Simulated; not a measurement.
**HNO⁺, quartet: the ladder up to UCCSDT(Q)**

Geometry: that of the HNO, triplet, kept fixed.

```xyz
3

N     0.0000   -0.1231    0.5972
O     0.0000    0.0652   -0.6011
H     0.0000    0.6766    1.2433
```

Basis cc-pVTZ. Only valence electrons are correlated (noble-gas cores frozen), which leaves 11 electrons in 72 orbitals. Prefix R: restricted or restricted open-shell reference; prefix U: unrestricted. Active spaces: valence = (11e, 9o) chosen from the atoms' valence shells.

Full CI isn't at hand for all of this; UCCSDT(Q) serves as the reference, and is uncertain by about the last step of the cluster series. The frozen core follows each run's orbitals, which can shift R against U totals by a few meV.

```
UHF ⟨S²⟩                          : 3.772
T1 diagnostic (RCCSD)             : 0.0303
largest doubles amplitude (RCCSD) : 0.039
T1 diagnostic (UCCSD)             : 0.0236
```

```csv
level,E − E(RHF) (eV)
UHF,-0.3568
RMP2,-8.8378
UMP2,-8.7892
RCCSD,-9.4822
UCCSD,-9.4936
RCCSD(T),-9.7811
UCCSD(T),-9.7828
```

Task: Estimate how far UCCSDT(Q) in cc-pVTZ lies from RCCSD(T). The table doesn't fix it; the size of (T) and the diagnostics are the guide.

Result: UCCSDT(Q) in cc-pVTZ lies 3.5 kJ/mol below RCCSD(T), which is 12 % of the (T) step (-28.8 kJ/mol). T1 is raised, but (T) still catches most of what CCSD lacks.

The other levels:

```
                   level  E − E(UCCSDT(Q)) (kJ/mol)  share of correlation (%)    wall time
                 BCCD(T)                        3.5                     99.63  20 s (H100)
                  RCCSDT                        1.6                     99.83            –
                  UCCSDT                        1.2                     99.87            –
               RCCSDT(Q)                        0.5                     99.95  25 s (H100)
  CASSCF (valence space)                      759.8                     19.78            –
  NEVPT2 (valence space)                      116.6                     87.69          4 s
  MRCISD (valence space)                       52.2                     94.49            –
MRCISD+Q (valence space)                       10.1                     98.94  21 s (H100)
```

The correlation energy at UCCSDT(Q), counted from RHF, is -9.817 eV. That run took 21 s on 2 threads of AMD EPYC 7R13 with a shared H100 80 GB, shared host.

Times hold each run's SCF and search for its determinant on a shared host, so for small cases they say little of a method's own cost; rows without a card ran on 1 thread of AMD EPYC 7R13.

Natural occupations of CASSCF (valence space) about the gap: 1.983 1.970 1.015 1.001 1.000 0.031 0.019; effectively unpaired electrons, Σ n²(2−n)², 3.01.
